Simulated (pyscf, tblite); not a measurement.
`[F][N][F]` [doublet] + `[H][H]` -> `[F][NH][F]` + `[H]` [doublet]: energy along the mass-weighted descent from the GFN2-xTB with spin polarisation saddle (tblite), relative to the relaxed reactant side, a complex of the molecules.

```tsv
s (amu^1/2 bohr)	E (kcal/mol)
-1.15	0.1
-1.11	0.1
-1.07	0.2
-1.01	0.2
-0.916	0.4
-0.833	0.4
-0.735	0.6
-0.618	0.7
-0.480	1.1
-0.240	1.8
0.120	2.2
0.480	1.0
0.579	0.8
0.663	0.8
0.733	0.7
```

Question: The GFN2-xTB with spin polarisation barrier from the reactant side is 10.3 kJ/mol. What does ωB97X-D3(BJ) (PySCF) give from its own reactant-side minimum, in def2-SVP and in def2-TZVP?

Answer: 140.2 kJ/mol in the double-zeta basis after reoptimising the saddle, and 147.9 kJ/mol in the triple-zeta single point, so the tight-binding barrier lies 137.6 kJ/mol under the latter. The imaginary mode goes from 1147i to 1453i cm⁻¹.
